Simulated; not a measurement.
in.yaml

```yaml
crystal:
  periodic: [false, false, false]
  atoms:
    - {symbol: Si, position_ang: [0.065713, -0.001118, 0.588067]}
    - {symbol: F, position_ang: [-0.099161, 0.007256, -0.999760]}
    - {symbol: H, position_ang: [-0.022541, 1.296226, 1.219979]}
    - {symbol: H, position_ang: [0.060568, -1.401832, 1.238193]}
basis:
  gaussian: {orbitals: cc-pVDZ}
magnetization: {spin_polarized: false, initial_magnetization: 1}
hamiltonian: {xc: pbe}
correlation: {method: fic_mrcisd_q, electrons: outside_noble_gas, active_space: {window: {electrons: 3, orbitals: 3}}}
accuracy: high
```

```sh
$ dft run in.yaml --threads 1 --pin off --events-out ev --progress --plain --max-ram 2393MiB
```

Task: How does this run end?

Result: Refused. The input was made wrong on purpose (active space on a functional), so the run isn't a sound calculation of what was asked.
```
Error: invalid value for `correlation.active_space`: it starts from restricted Hartree–Fock orbitals; set hamiltonian.xc: hf without magnetization.spin_polarized
```

Run time: the run behind this (4 atoms in its input) lasted 0.03 s of wall time on one thread of Arm Neoverse N1. The host was shared with other jobs. The program was a development build.
